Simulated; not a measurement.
Rock-salt LiBr

Calculation: r²SCAN (plane waves, PAW).

Run with plane-wave cutoff 500 eV, 8×8×1 k mesh (along the axes of the cell as run), gaussian smearing 0.02 eV, scalar-relativistic PAW data made under PBE.

Cell: relaxed at this level.

* **surface energy of the (100) face**: 0.15 J/m²
* **ionisation potential of the slab**: 6.92 eV

The slab of 12 atoms is relaxed and unreconstructed.

The result took about 3 core-minutes (a rough figure).
